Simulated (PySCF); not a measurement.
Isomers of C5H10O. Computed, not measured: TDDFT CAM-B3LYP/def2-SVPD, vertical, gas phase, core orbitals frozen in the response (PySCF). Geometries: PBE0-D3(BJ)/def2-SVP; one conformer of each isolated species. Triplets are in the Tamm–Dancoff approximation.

A. `CCCCC=O`
B. `C1CCC1CO`
C. `CCOC1CC1`
D. `C(OC=C)(C)C`

Lowest singlet levels (six at most, fewer where fewer were computed) with oscillator strengths:

1. 7.19 eV (f 0.014); 7.62 eV (f 0.013); 7.82 eV (f 0.021); 7.94 eV (f 0.018); 8.18 eV (f 0.009); 8.59 eV (f 0.046); T1 7.04 eV
2. 4.38 eV (f 0.000); 7.24 eV (f 0.023); 8.09 eV (f 0.070); 8.28 eV (f 0.039); 8.34 eV (f 0.012); 8.36 eV (f 0.009); T1 3.78 eV
3. 6.49 eV (f 0.032); 6.82 eV (f 0.131); 7.00 eV (f 0.120); 7.43 eV (f 0.012); 7.83 eV (f 0.033); 8.26 eV (f 0.007); T1 4.32 eV
4. 7.04 eV (f 0.006); 8.13 eV (f 0.011); 8.21 eV (f 0.001); 8.33 eV (f 0.050); 8.44 eV (f 0.015); 8.58 eV (f 0.046); T1 6.73 eV

Problem. Match each spectrum to its molecule.

Solution. 1 = C, 2 = A, 3 = D, 4 = B.
- A: S1 at 4.38 eV, HOMO→LUMO (98%); S1 has the pattern of n→π* at C=O; HOMO -8.95 and LUMO 0.54 eV.
- B: S1 at 7.04 eV, HOMO→LUMO (78%), HOMO→LUMO+1 (10%); Löwdin shares by element: HOMO oxygen 52%, carbon 26% or more, hydrogen 6% or more (atoms not listed hold the other 16%); LUMO hydrogen 26% or more, oxygen 22%, carbon 13% or more (atoms not listed hold the other 40%); HOMO -9.26 and LUMO 1.27 eV.
- C: S1 at 7.19 eV, HOMO→LUMO (82%); Löwdin shares by element: HOMO oxygen 44%, carbon 38% or more (atoms not listed hold the other 18%); LUMO carbon 40% or more, hydrogen 8% or more (atoms not listed hold the other 51%); HOMO -8.64 and LUMO 1.50 eV.
- D: S1 at 6.49 eV, HOMO→LUMO (70%), HOMO→LUMO+2 (25%); Löwdin shares by element: HOMO carbon 60% or more, oxygen 25% (atoms not listed hold the other 15%); LUMO carbon 39% or more, hydrogen 8% or more (atoms not listed hold the other 53%); HOMO -7.95 and LUMO 1.37 eV.
B and C have S1 within 0.15 eV of each other; their strongest listed levels stand at 8.33 eV (f 0.050) and 8.59 eV (f 0.046).

Run times: 4 timed runs behind this (TDDFT CAM-B3LYP/def2-SVPD; inputs of 16 atoms) needed 46 s to 2.7 min of wall time each, on one thread of Arm Neoverse V1 or Intel Xeon 6975P-C (where recorded). Some hosts were shared, so the times are rough.
